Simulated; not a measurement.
CaCO₃ (R-3c, No. 167), treated with G0W0@PBEsol (plane waves, hard PAW, contour deformation).

The cell has the measured lattice parameters. Conventional cell: a = 4.9880 Å, b = 4.9880 Å, c = 17.0610 Å, α = 90.00°, β = 90.00°, γ = 120.00°.

One run with a 4×4×4 mesh, response cutoff 105 eV and 550 empty bands, not extrapolated in mesh or basis; no spin–orbit coupling.

Some levels at Γ in eV, each set counted from its highest filled level:

```
row  degeneracy  PBEsol  quasiparticle
---  ----------  ------  -------------
1             1   -7.22            [?]
2             2   -5.89          -5.91
3             2   -5.59          -5.62
4             1   -4.82          -4.69
5             2   -1.96          -1.87
6             2   -1.51          -1.48
7             2   -1.29          -1.21
8             2   -0.68          -0.49
9             1   -0.46          -0.51
10            1    0.00           0.00
11            1    5.62            [?]
12    1 or more    5.85            [?]
```

**Question.** Complete the blanks.

**Answer.** 
- 1, quasiparticle: -7.46
- 11, quasiparticle: 8.17
- 12, quasiparticle: 9.32

Levels within 5 meV count as one row.

Note: cell and atoms aren't relaxed at this level.
